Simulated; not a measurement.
Antifluorite Na2Se

Level of theory: BLYP (plane waves, PAW).

Numerical settings: plane-wave cutoff 520 eV, 8×8×8 k mesh, Fermi–Dirac smearing 0.01 eV, scalar-relativistic PAW data made under PBE.

Cell (relaxed at this level):

```cif
data_Na2Se
_chemical_formula_sum 'Na2 Se1'
_space_group_name_H-M_alt 'P 1'
_space_group_IT_number 1
_cell_length_a 4.88917
_cell_length_b 4.88917
_cell_length_c 4.88917
_cell_angle_alpha 60.000
_cell_angle_beta 60.000
_cell_angle_gamma 60.000
loop_
_space_group_symop_operation_xyz
  'x, y, z'
loop_
_atom_site_label
_atom_site_type_symbol
_atom_site_fract_x
_atom_site_fract_y
_atom_site_fract_z
_atom_site_occupancy
Na1 Na 0.25000 0.25000 0.25000 1
Na2 Na 0.75000 0.75000 0.75000 1
Se1 Se 0.00000 0.00000 0.00000 1
```

For antifluorite Na2Se, the bulk modulus is 22.3 GPa and the band gap is 2.03 eV (direct). The pressure derivative B′ of the bulk modulus comes out as 4.3.

Spin–orbit coupling is not included.

Static lattice: no zero-point or thermal effects.
